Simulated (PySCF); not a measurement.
Where does 2-butanethiol take a proton?

System: 2-butanethiol, `CC[C@H](C)S` (C4H10S). Optimised structure (Å), atoms numbered from 1:
```
C     2.0472    0.0111    0.1596
C     0.6889   -0.6311   -0.0708
C    -0.5059    0.2969    0.1364
C    -1.8263   -0.4506    0.0699
S    -0.4238    1.6239   -1.1321
H     2.8579   -0.7188    0.0160
H     2.1299    0.4067    1.1845
H     2.2206    0.8498   -0.5311
H     0.6329   -1.0549   -1.0895
H     0.5605   -1.4839    0.6183
H    -0.4028    0.7830    1.1216
H    -1.8641   -1.2341    0.8452
H    -2.6819    0.2225    0.2301
H    -1.9528   -0.9282   -0.9137
H    -1.4897    2.3226   -0.6870
```

Energies: ωB97X-D3(BJ)/def2-TZVP (PySCF, density fitting, integration grid level 2) on PBE0-D3(BJ)/def2-SVP structures. ωB97X-D3(BJ) is ωB97X-V with D3(BJ) in place of VV10. Zero-point and thermal terms (298.15 K, 1 bar) come from unscaled PBE0-D3(BJ)/def2-SVP harmonic frequencies, with soft modes damped to free rotors in the entropy.

```csv
site,product,PA / eV,GB / eV
S5 (thiol sulfur),CCC(C)[SH2+],8.56,8.24
```

PA is −ΔH and GB is −ΔG of B + H⁺ → BH⁺ in the gas phase. Sites whose products fell apart, merged with another or lost in a GFN2-xTB screen aren't listed.

Time and hardware: the PySCF run behind this (15 atoms in its input) took 12 min on one thread of Arm Neoverse V2, with a peak memory of 0.79 GiB. The host was shared with other jobs, which can slow a run.
